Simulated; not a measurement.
# C3H radical: energies up the ladder, part 2 of 3

Aim: energies up the ladder, for C3H radical, with the cost of each level. Spin multiplicity 2.

Gaussian bases. Earlier steps stand in the parts before.

## (10) Single point, wB97M-V/def2-TZVPP

Contents of input.yaml:

```yaml
crystal:
  periodic: [false, false, false]
  atoms:
    - { symbol: C, position_ang: [0.00883527, 0.0, -1.87823157] }
    - { symbol: C, position_ang: [-0.02272775, 0.0, -0.54915094] }
    - { symbol: C, position_ang: [0.01375072, 0.0, 0.69377557] }
    - { symbol: H, position_ang: [-0.22887748, 0.0, 1.73360694] }
magnetization:
  spin_polarized: true
  initial_magnetization: 1
basis:
  gaussian: { orbitals: def2-TZVPP }
hamiltonian:
  xc: { name: wB97M-V }
```

Launch:

```bash
dft run input.yaml --threads 4 --pin off --max-ram 10240MiB --backend cpu --events-out ev --progress --plain --runs-dir out
```

The program printed (excerpt; [...] marks lines left out):

```text
Warning: RAYON_NUM_THREADS=4 ignored (pool sized by the plan → 4); use --threads N
[...]
Functional definition: wB97M-V
[...]
  gx(w, u) = 1 - cx + cx01*u + cx10*w
  gss(w, u) = css00 + css04*u^4 + css10*w + css20*w^2 + css43*w^4*u^3
  gos(w, u) = cos00 + cos10*w + (cos20 + cos21*u)*w^2 + (cos60 + cos61*u)*w^6
[...]
      + integral(e_c_pw_mod_opposite_spin*gos(b97_w_opposite, b97_u_opposite)) + vv10(b, c)
599 factors; their error is unknown
138 factors; integrals over basis functions are off by at most 1.6e-5 eV
[...]
mean field -3120.45479823 eV, -114.6745987148 hartree, gradient 7.5e-6 eV, S^2 0.770511; 1 other end points of the search recorded, 0 dependent functions left out
reference -3120.45483245 eV, -114.6745999724 hartree; 10, 9 occupied and 97, 98 virtual orbitals, 599 factors
Total energy: -3120.45483245 eV, -114.6745999724 hartree
```

Wall time 14 s (4 threads of Intel Xeon at 2.50GHz (Skylake/Cascade Lake), shared host); peak memory 0.3 GiB.

## (11) Single point, B2PLYP/def2-TZVPP

input.yaml, as its differences from that of step 10:

```diff
@@ -13,2 +13,2 @@
 hamiltonian:
-  xc: { name: wB97M-V }
+  xc: { name: B2PLYP }
```

Launch:

```bash
dft run input.yaml --threads 4 --pin off --max-ram 10240MiB --backend cpu --events-out ev --progress --plain --runs-dir out
```

The program printed (excerpt; [...] marks lines left out):

```text
Warning: RAYON_NUM_THREADS=4 ignored (pool sized by the plan → 4); use --threads N
[...]
Functional definition: B2PLYP
[...]
661 factors; integrals over basis functions are off by at most 8.4e-4 eV
[...]
mean field -3115.26539014 eV, -114.4838914849 hartree, gradient 7.3e-6 eV, S^2 0.803447; 6 other end points of the search recorded, 0 dependent functions left out
3 core orbitals not correlated: weight in the atoms' cores, before any rotation towards them, 1.000 or more for the frozen orbitals, at most 0.000 for the correlated occupied ones
reference -3115.26552112 eV, -114.4838962985 hartree; 7, 6 occupied and 97, 98 virtual orbitals, 661 factors
second order -13.53829698 eV of doubles, -0.00000000 eV of singles
Total energy: -3118.92086131 eV, -114.6182275726 hartree
```

Run time: 17 s. Hardware: 4 threads of Intel Xeon at 2.50GHz (Skylake/Cascade Lake), shared host; peak memory 0.18 GiB.

## (12) Single point, LDA/def2-TZVPP

input.yaml, as its differences from that of step 11:

```diff
@@ -13,2 +13,2 @@
 hamiltonian:
-  xc: { name: B2PLYP }
+  xc: lda
```

Launch:

```bash
dft run input.yaml --threads 4 --pin off --max-ram 10240MiB --backend cpu --events-out ev --progress --plain --runs-dir out
```

The program printed (excerpt; [...] marks lines left out):

```text
Warning: RAYON_NUM_THREADS=4 ignored (pool sized by the plan → 4); use --threads N
[...]
Functional definition: SPW92
[...]
599 factors; their error is unknown
[...]
mean field -3092.08545575 eV, -113.6320446081 hartree, gradient 6.6e-6 eV, S^2 0.754736; 13 other end points of the search recorded, 0 dependent functions left out
reference -3092.08548467 eV, -113.6320456710 hartree; 10, 9 occupied and 97, 98 virtual orbitals, 599 factors
Total energy: -3092.08548467 eV, -113.6320456710 hartree
```

Wall time 14 s (4 threads of Intel Xeon at 2.50GHz (Skylake/Cascade Lake), shared host); peak memory 0.18 GiB.

## (13) Single point, PBE0-D4/def2-SVP

input.yaml, as its differences from that of step 12:

```diff
@@ -11,4 +11,5 @@
 basis:
-  gaussian: { orbitals: def2-TZVPP }
+  gaussian: { orbitals: def2-SVP }
 hamiltonian:
-  xc: lda
+  xc: pbe0
+  dispersion: d4
```

Launch:

```bash
dft run input.yaml --threads 4 --pin off --max-ram 10240MiB --backend cpu --events-out ev --progress --plain --runs-dir out
```

The program printed (excerpt; [...] marks lines left out):

```text
Warning: RAYON_NUM_THREADS=4 ignored (pool sized by the plan → 4); use --threads N
[...]
Functional definition: PBE0
[...]
491 factors; integrals over basis functions are off by at most 1.1e-3 eV
[...]
mean field -3114.05154974 eV, -114.4392836729 hartree, gradient 9.4e-6 eV, S^2 0.773966; 2 other end points of the search recorded, 0 dependent functions left out
reference -3114.05156345 eV, -114.4392841769 hartree; 10, 9 occupied and 37, 38 virtual orbitals, 491 factors
Total energy: -3114.09256806 eV, -114.4407910683 hartree
```

It took 4.3 s on 4 threads of Intel Xeon at 2.50GHz (Skylake/Cascade Lake), shared host; peak memory 0.11 GiB.

## (14) Single point, PBE-D4/def2-SVP

input.yaml, as its differences from that of step 13:

```diff
@@ -13,3 +13,3 @@
 hamiltonian:
-  xc: pbe0
+  xc: pbe
   dispersion: d4
```

Launch:

```bash
dft run input.yaml --threads 4 --pin off --max-ram 10240MiB --backend cpu --events-out ev --progress --plain --runs-dir out
```

The program printed (excerpt; [...] marks lines left out):

```text
Warning: RAYON_NUM_THREADS=4 ignored (pool sized by the plan → 4); use --threads N
[...]
Functional definition: PBE
[...]
532 factors; their error is unknown
[...]
mean field -3113.99088908 eV, -114.4370544349 hartree, gradient 2.4e-6 eV, S^2 0.759114; 8 other end points of the search recorded, 0 dependent functions left out
reference -3113.99090784 eV, -114.4370551244 hartree; 10, 9 occupied and 37, 38 virtual orbitals, 532 factors
Total energy: -3114.04071456 eV, -114.4388854876 hartree
```

Run time: 6.4 s. Hardware: 4 threads of Intel Xeon at 2.50GHz (Skylake/Cascade Lake), shared host; peak memory 0.11 GiB.

## (15) Single point, CCSD(T)/def2-TZVPP

input.yaml, as its differences from that of step 14:

```diff
@@ -11,5 +11,6 @@
 basis:
-  gaussian: { orbitals: def2-SVP }
-hamiltonian:
-  xc: pbe
-  dispersion: d4
+  gaussian: { orbitals: def2-TZVPP }
+correlation:
+  method: ccsd_t
+scf:
+  omitted_lower_state_checks: [cluster_reference]
```

Launch:

```bash
dft run input.yaml --threads 4 --pin off --max-ram 10240MiB --backend cpu --events-out ev --progress --plain --runs-dir out
```

The program printed (excerpt; [...] marks lines left out):

```text
Warning: RAYON_NUM_THREADS=4 ignored (pool sized by the plan → 4); use --threads N
[...]
Functional definition: HF
[...]
661 factors; integrals over basis functions are off by at most 8.4e-4 eV
[...]
mean field -3102.69602478 eV, -114.0219758279 hartree, gradient 6.6e-6 eV, S^2 1.166430; 13 other end points of the search recorded, 0 dependent functions left out
3 core orbitals not correlated: weight in the atoms' cores, before any rotation towards them, 1.000 or more for the frozen orbitals, at most 0.000 for the correlated occupied ones
reference -3102.69602478 eV, -114.0219758279 hartree; 7, 6 occupied and 97, 98 virtual orbitals, 661 factors
second order -9.94941564 eV of doubles, -0.00000000 eV of singles
cycle   1  -10.35057899 eV  change   -4.0e-1 eV  update   1.2e-1
[...]
cycle  26  -11.21006092 eV  change   -5.6e-6 eV  update   4.9e-6
perturbative correction -0.65854116 eV, -0.0242009414 hartree
Total energy: -3114.56462687 eV, -114.4581389098 hartree
Checks for a lower state left out: cluster_reference
```

Wall time 43 s (4 threads of Intel Xeon at 2.50GHz (Skylake/Cascade Lake), shared host); peak memory 0.81 GiB.

## (16) Single point, CCSD(T)/def2-QZVPP

input.yaml, as its differences from that of step 15:

```diff
@@ -11,3 +11,3 @@
 basis:
-  gaussian: { orbitals: def2-TZVPP }
+  gaussian: { orbitals: def2-QZVPP.json }
 correlation:
```

Launch:

```bash
dft run input.yaml --threads 4 --pin off --max-ram 10240MiB --backend cpu --events-out ev --progress --plain --runs-dir out
```

The program printed (excerpt; [...] marks lines left out):

```text
Warning: RAYON_NUM_THREADS=4 ignored (pool sized by the plan → 4); use --threads N
[...]
Functional definition: HF
[...]
1222 factors; integrals over basis functions are off by at most 1.0e-3 eV
[...]
mean field -3102.81377319 eV, -114.0263030022 hartree, gradient 3.7e-6 eV, S^2 1.169662; 17 other end points of the search recorded, 0 dependent functions left out
3 core orbitals not correlated: weight in the atoms' cores, before any rotation towards them, 1.000 or more for the frozen orbitals, at most 0.000 for the correlated occupied ones
reference -3102.81377319 eV, -114.0263030022 hartree; 7, 6 occupied and 191, 192 virtual orbitals, 1222 factors
second order -10.65333943 eV of doubles, -0.00000000 eV of singles
cycle   1  -10.91465024 eV  change   -2.6e-1 eV  update   1.2e-1
[...]
cycle  25  -11.78424246 eV  change   -1.2e-6 eV  update   5.2e-6
perturbative correction -0.71452762 eV, -0.0262584057 hartree
Total energy: -3115.31254327 eV, -114.4856243306 hartree
Checks for a lower state left out: cluster_reference
```

Wall time 3.7 min (4 threads of Intel Xeon at 2.50GHz (Skylake/Cascade Lake), shared host); peak memory 6.3 GiB.

## (17) Extrapolation to the basis-set limit

CCSD(T)/CBS estimate, frozen core: CCSD(T) correlation extrapolated, from def2-TZVPP and def2-QZVPP: mean field -3102.8300 eV, total -3115.7956 eV. The exponents are 7.88 (mean field) and 2.97 (correlation).

## (18) The cation of multiplicity 1 at the same geometry, PBE0-D4/def2-TZVPP

Contents of input.yaml:

```yaml
crystal:
  periodic: [false, false, false]
  atoms:
    - { symbol: C, position_ang: [0.00883527, 0.0, -1.87823157] }
    - { symbol: C, position_ang: [-0.02272775, 0.0, -0.54915094] }
    - { symbol: C, position_ang: [0.01375072, 0.0, 0.69377557] }
    - { symbol: H, position_ang: [-0.22887748, 0.0, 1.73360694] }
total_charge: 1
basis:
  gaussian: { orbitals: def2-TZVPP }
hamiltonian:
  xc: pbe0
  dispersion: d4
```

Launch:

```bash
dft run input.yaml --threads 4 --pin off --max-ram 10240MiB --backend cpu --events-out ev --progress --plain --runs-dir out
```

The program printed (excerpt; [...] marks lines left out):

```text
Warning: RAYON_NUM_THREADS=4 ignored (pool sized by the plan → 4); use --threads N
[...]
Functional definition: PBE0
[...]
599 factors; their error is unknown
[...]
mean field -3108.14247598 eV, -114.2221292178 hartree, gradient 8.3e-5 eV, S^2 0.000000; 0 other end points of the search recorded, 0 dependent functions left out
reference -3108.14250001 eV, -114.2221301005 hartree; 9, 9 occupied and 98, 98 virtual orbitals, 599 factors
Total energy: -3108.17387709 eV, -114.2232831873 hartree
```

Run time: 1.7 s. Hardware: 4 threads of Intel Xeon at 2.50GHz (Skylake/Cascade Lake), shared host; peak memory 0.13 GiB.

## (19) The cation of multiplicity 1 at the same geometry, PBE-D4/def2-TZVPP

input.yaml, as its differences from that of step 18:

```diff
@@ -11,3 +11,3 @@
 hamiltonian:
-  xc: pbe0
+  xc: pbe
   dispersion: d4
```

Launch:

```bash
dft run input.yaml --threads 4 --pin off --max-ram 10240MiB --backend cpu --events-out ev --progress --plain --runs-dir out
```

The program printed (excerpt; [...] marks lines left out):

```text
Warning: RAYON_NUM_THREADS=4 ignored (pool sized by the plan → 4); use --threads N
[...]
Functional definition: PBE
[...]
599 factors; their error is unknown
[...]
mean field -3108.26104482 eV, -114.2264865421 hartree, gradient 7.1e-5 eV, S^2 0.000000; 0 other end points of the search recorded, 0 dependent functions left out
reference -3108.26107699 eV, -114.2264877243 hartree; 9, 9 occupied and 98, 98 virtual orbitals, 599 factors
Total energy: -3108.29922272 eV, -114.2278895540 hartree
```

Wall time 1.5 s (4 threads of Intel Xeon at 2.50GHz (Skylake/Cascade Lake), shared host); peak memory 0.11 GiB.

## (20) The cation of multiplicity 1 at the same geometry, r2SCAN-D4/def2-TZVPP

input.yaml, as its differences from that of step 19:

```diff
@@ -11,3 +11,3 @@
 hamiltonian:
-  xc: pbe
+  xc: r2scan
   dispersion: d4
```

Launch:

```bash
dft run input.yaml --threads 4 --pin off --max-ram 10240MiB --backend cpu --events-out ev --progress --plain --runs-dir out
```

The program printed (excerpt; [...] marks lines left out):

```text
Warning: RAYON_NUM_THREADS=4 ignored (pool sized by the plan → 4); use --threads N
[...]
Functional definition: r2SCAN
[...]
599 factors; their error is unknown
[...]
mean field -3110.24627006 eV, -114.2994422241 hartree, gradient 7.1e-5 eV, S^2 0.000000; 0 other end points of the search recorded, 0 dependent functions left out
reference -3110.24627904 eV, -114.2994425540 hartree; 9, 9 occupied and 98, 98 virtual orbitals, 599 factors
Total energy: -3110.25485572 eV, -114.2997577411 hartree
```

It took 2.3 s on 4 threads of Intel Xeon at 2.50GHz (Skylake/Cascade Lake), shared host; peak memory 0.12 GiB.

## (21) The cation of multiplicity 1 at the same geometry, B3LYP-D4/def2-TZVPP

input.yaml, as its differences from that of step 20:

```diff
@@ -11,3 +11,3 @@
 hamiltonian:
-  xc: r2scan
+  xc: { name: B3LYP }
   dispersion: d4
```

Launch:

```bash
dft run input.yaml --threads 4 --pin off --max-ram 10240MiB --backend cpu --events-out ev --progress --plain --runs-dir out
```

The program printed (excerpt; [...] marks lines left out):

```text
Warning: RAYON_NUM_THREADS=4 ignored (pool sized by the plan → 4); use --threads N
[...]
Functional definition: B3LYP
[...]
599 factors; their error is unknown
[...]
mean field -3112.43649098 eV, -114.3799313584 hartree, gradient 6.8e-5 eV, S^2 0.000000; 0 other end points of the search recorded, 0 dependent functions left out
reference -3112.43669202 eV, -114.3799387462 hartree; 9, 9 occupied and 98, 98 virtual orbitals, 599 factors
Total energy: -3112.49897277 eV, -114.3822275218 hartree
```

Run time: 1.5 s. Hardware: 4 threads of Intel Xeon at 2.50GHz (Skylake/Cascade Lake), shared host; peak memory 0.14 GiB.

## (22) The cation of multiplicity 1 at the same geometry, wB97M-V/def2-TZVPP

input.yaml, as its differences from that of step 21:

```diff
@@ -11,3 +11,2 @@
 hamiltonian:
-  xc: { name: B3LYP }
-  dispersion: d4
+  xc: { name: wB97M-V }
```

Launch:

```bash
dft run input.yaml --threads 4 --pin off --max-ram 10240MiB --backend cpu --events-out ev --progress --plain --runs-dir out
```

The program printed (excerpt; [...] marks lines left out):

```text
Warning: RAYON_NUM_THREADS=4 ignored (pool sized by the plan → 4); use --threads N
[...]
Functional definition: wB97M-V
[...]
  gx(w, u) = 1 - cx + cx01*u + cx10*w
  gss(w, u) = css00 + css04*u^4 + css10*w + css20*w^2 + css43*w^4*u^3
  gos(w, u) = cos00 + cos10*w + (cos20 + cos21*u)*w^2 + (cos60 + cos61*u)*w^6
[...]
      + integral(e_c_pw_mod_opposite_spin*gos(b97_w_opposite, b97_u_opposite)) + vv10(b, c)
599 factors; their error is unknown
138 factors; integrals over basis functions are off by at most 1.6e-5 eV
[...]
mean field -3111.25888592 eV, -114.3366551704 hartree, gradient 8.2e-5 eV, S^2 0.000000; 0 other end points of the search recorded, 0 dependent functions left out
reference -3111.25892182 eV, -114.3366564898 hartree; 9, 9 occupied and 98, 98 virtual orbitals, 599 factors
Total energy: -3111.25892182 eV, -114.3366564898 hartree
```

It took 3.3 s on 4 threads of Intel Xeon at 2.50GHz (Skylake/Cascade Lake), shared host; peak memory 0.17 GiB.

## (23) The cation of multiplicity 1 at the same geometry, B2PLYP/def2-TZVPP

input.yaml, as its differences from that of step 22:

```diff
@@ -11,2 +11,2 @@
 hamiltonian:
-  xc: { name: wB97M-V }
+  xc: { name: B2PLYP }
```

Launch:

```bash
dft run input.yaml --threads 4 --pin off --max-ram 10240MiB --backend cpu --events-out ev --progress --plain --runs-dir out
```

The program printed (excerpt; [...] marks lines left out):

```text
Warning: RAYON_NUM_THREADS=4 ignored (pool sized by the plan → 4); use --threads N
[...]
Functional definition: B2PLYP
[...]
661 factors; integrals over basis functions are off by at most 8.4e-4 eV
[...]
mean field -3106.03190480 eV, -114.1445671573 hartree, gradient 2.9e-6 eV, S^2 0.000000; 0 other end points of the search recorded, 0 dependent functions left out
3 core orbitals not correlated: weight in the atoms' cores, before any rotation towards them, 1.000 or more for the frozen orbitals, at most 0.000 for the correlated occupied ones
reference -3106.03203273 eV, -114.1445718588 hartree; 6, 6 occupied and 98, 98 virtual orbitals, 661 factors
second order -14.08633712 eV of doubles, -0.00000000 eV of singles
Total energy: -3109.83534376 eV, -114.2843409609 hartree
```

It took 3.7 s on 4 threads of Intel Xeon at 2.50GHz (Skylake/Cascade Lake), shared host; peak memory 0.14 GiB.

## (24) The cation of multiplicity 1 at the same geometry, CCSD(T)/def2-TZVPP

input.yaml, as its differences from that of step 23:

```diff
@@ -10,3 +10,3 @@
   gaussian: { orbitals: def2-TZVPP }
-hamiltonian:
-  xc: { name: B2PLYP }
+correlation:
+  method: ccsd_t
```

Launch:

```bash
dft run input.yaml --threads 4 --pin off --max-ram 10240MiB --backend cpu --events-out ev --progress --plain --runs-dir out
```

The program printed (excerpt; [...] marks lines left out):

```text
Warning: RAYON_NUM_THREADS=4 ignored (pool sized by the plan → 4); use --threads N
[...]
Functional definition: HF
[...]
661 factors; integrals over basis functions are off by at most 8.4e-4 eV
[...]
mean field -3093.54349421 eV, -113.6856265329 hartree, gradient 6.1e-6 eV, S^2 0.000000; 4 other end points of the search recorded, 0 dependent functions left out; unrestricted orbitals would lower it
[...]
reference -3093.54349421 eV, -113.6856265329 hartree; 6, 6 occupied and 98, 98 virtual orbitals, 661 factors
second order -10.81828213 eV of doubles, -0.00000000 eV of singles
cycle   1  -11.15824420 eV  change   -7.1e-1 eV  update   2.4e-2
[...]
cycle  10  -11.19567920 eV  change   -1.5e-6 eV  update   6.1e-6
perturbative correction -0.83295289 eV, -0.0306104541 hartree
Total energy: -3105.57212630 eV, -114.1276706091 hartree
```

Run time: 15 s. Hardware: 4 threads of Intel Xeon at 2.50GHz (Skylake/Cascade Lake), shared host; peak memory 0.33 GiB.

## (25) The cation of multiplicity 1 at the same geometry, CCSD(T)/def2-QZVPP

input.yaml, as its differences from that of step 24:

```diff
@@ -9,3 +9,3 @@
 basis:
-  gaussian: { orbitals: def2-TZVPP }
+  gaussian: { orbitals: def2-QZVPP.json }
 correlation:
```

Launch:

```bash
dft run input.yaml --threads 4 --pin off --max-ram 10240MiB --backend cpu --events-out ev --progress --plain --runs-dir out
```

The program printed (excerpt; [...] marks lines left out):

```text
Warning: RAYON_NUM_THREADS=4 ignored (pool sized by the plan → 4); use --threads N
[...]
Functional definition: HF
[...]
1222 factors; integrals over basis functions are off by at most 1.0e-3 eV
[...]
mean field -3093.65771258 eV, -113.6898239809 hartree, gradient 2.4e-6 eV, S^2 0.000000; 4 other end points of the search recorded, 0 dependent functions left out; unrestricted orbitals would lower it
[...]
reference -3093.65771258 eV, -113.6898239809 hartree; 6, 6 occupied and 192, 192 virtual orbitals, 1222 factors
second order -11.49431316 eV of doubles, -0.00000000 eV of singles
cycle   1  -11.66065148 eV  change    -1.0e0 eV  update   2.8e-2
[...]
cycle  10  -11.72411522 eV  change   -9.7e-7 eV  update   9.3e-6
perturbative correction -0.87979758 eV, -0.0323319648 hartree
Total energy: -3106.26162538 eV, -114.1530092331 hartree
```

Run time: 52 s. Hardware: 4 threads of Intel Xeon at 2.50GHz (Skylake/Cascade Lake), shared host; peak memory 1.7 GiB.

## (26) Extrapolation to the basis-set limit

CCSD(T)/CBS estimate, frozen core: CCSD(T) correlation extrapolated, from def2-TZVPP and def2-QZVPP: mean field -3093.6734 eV, total -3106.7035 eV. The exponents are 7.88 (mean field) and 2.97 (correlation).

## (27) The cation of multiplicity 3 at the same geometry, PBE0-D4/def2-TZVPP

input.yaml, as its differences from that of step 25:

```diff
@@ -7,6 +7,10 @@
     - { symbol: H, position_ang: [-0.22887748, 0.0, 1.73360694] }
+magnetization:
+  spin_polarized: true
+  initial_magnetization: 2
 total_charge: 1
 basis:
-  gaussian: { orbitals: def2-QZVPP.json }
-correlation:
-  method: ccsd_t
+  gaussian: { orbitals: def2-TZVPP }
+hamiltonian:
+  xc: pbe0
+  dispersion: d4
```

Launch:

```bash
dft run input.yaml --threads 4 --pin off --max-ram 10240MiB --backend cpu --events-out ev --progress --plain --runs-dir out
```

The program printed (excerpt; [...] marks lines left out):

```text
Warning: RAYON_NUM_THREADS=4 ignored (pool sized by the plan → 4); use --threads N
[...]
Functional definition: PBE0
[...]
599 factors; their error is unknown
[...]
mean field -3106.85109968 eV, -114.1746720140 hartree, gradient 8.3e-6 eV, S^2 2.137081; 1 other end points of the search recorded, 0 dependent functions left out
reference -3106.85112415 eV, -114.1746729134 hartree; 10, 8 occupied and 97, 99 virtual orbitals, 599 factors
Total energy: -3106.88250124 eV, -114.1758260001 hartree
```

It took 6.8 s on 4 threads of Intel Xeon at 2.50GHz (Skylake/Cascade Lake), shared host; peak memory 0.21 GiB.

## (28) The cation of multiplicity 3 at the same geometry, PBE-D4/def2-TZVPP

input.yaml, as its differences from that of step 27:

```diff
@@ -14,3 +14,3 @@
 hamiltonian:
-  xc: pbe0
+  xc: pbe
   dispersion: d4
```

Launch:

```bash
dft run input.yaml --threads 4 --pin off --max-ram 10240MiB --backend cpu --events-out ev --progress --plain --runs-dir out
```

The program printed (excerpt; [...] marks lines left out):

```text
Warning: RAYON_NUM_THREADS=4 ignored (pool sized by the plan → 4); use --threads N
[...]
Functional definition: PBE
[...]
599 factors; their error is unknown
[...]
mean field -3106.80819506 eV, -114.1730952983 hartree, gradient 5.8e-6 eV, S^2 2.066011; 8 other end points of the search recorded, 0 dependent functions left out
reference -3106.80822766 eV, -114.1730964962 hartree; 10, 8 occupied and 97, 99 virtual orbitals, 599 factors
Total energy: -3106.84637339 eV, -114.1744983259 hartree
```

Wall time 19 s (4 threads of Intel Xeon at 2.50GHz (Skylake/Cascade Lake), shared host); peak memory 0.18 GiB.

[end of part 2 of 3]
